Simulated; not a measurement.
The same path of C2H7Al (10 atoms, charge 0, multiplicity 1) was run twice with different band settings. Lost on the way: Al1–C2, Al1–H9. Made: C2–H9.

Computed with RKS PBE0-D4/6-31G* in the program.

Relaxed end points:

```xyz
10
Properties=species:S:1:pos:R:3
Al 0.463 0.013 -0.038
C 0.984 0.116 1.857
H 0.066 0.072 2.464
H 1.514 -0.817 2.107
C 1.830 1.327 2.263
H 2.086 1.312 3.331
H 2.772 1.369 1.704
H 1.305 2.271 2.069
H 0.972 1.095 -1.101
H -0.488 -1.168 -0.549
```

```xyz
10
Properties=species:S:1:pos:R:3
Al -0.677 0.750 -0.435
C 1.868 -0.106 1.405
H 0.961 -0.699 1.217
H 2.476 -0.690 2.105
C 1.530 1.260 1.984
H 0.946 1.173 2.905
H 2.436 1.835 2.202
H 0.941 1.871 1.280
H 2.431 -0.023 0.469
H -1.408 0.218 0.977
```

Common settings: movable images 5; climbing image yes; optimiser quadratic models (default); start path through a guess of the saddle point; force threshold 0.05 eV/Å; iteration limit 60; end points relaxed.

| run | spring |
| --- | --- |
| 1 | 5.0 eV/Å² |
| 2 | 2.0 to 10.0 eV/Å², energy-weighted |

**Question.** What does each run give, and how far can it be trusted?

**Answer.** Run 1: converged after 21 iterations, highest image 2.495 eV above the first end. Neighbouring images differ by up to 2.3 eV, so the band resolves the path poorly. A vibrational analysis at the climbing image gives one clearly imaginary mode, 928i cm⁻¹: a first-order saddle point.
Run 2: converged after 18 iterations, highest image 2.495 eV above the first end. Neighbouring images differ by up to 1.5 eV, so the band resolves the path poorly. Another band between the same ends (5 images) ends at a top of the same energy, where a vibrational analysis finds 1 clearly imaginary mode.
The orbitals stay closed-shell, which can raise the energy where a bond breaks towards radicals; this wasn't checked here.

Wall times: PBE0-D4/6-31G* relaxation (2 runs, 10 atoms), 31 to 60 s each; PBE0-D4/6-31G* vibrational analysis, 1.8 min; PBE0-D4/6-31G* path search (2 runs, 10 atoms), 3.8 to 4.2 min each. They ran on one thread of Arm Neoverse V1. Launch command: `dft run input.yaml --threads 1 --pin off --max-ram 2048MiB --backend cpu --events-out ev --progress --plain --runs-dir out`. The times give a sense of scale, and aren't a controlled comparison. The hosts were shared, so the times are rough. The program was a development build.
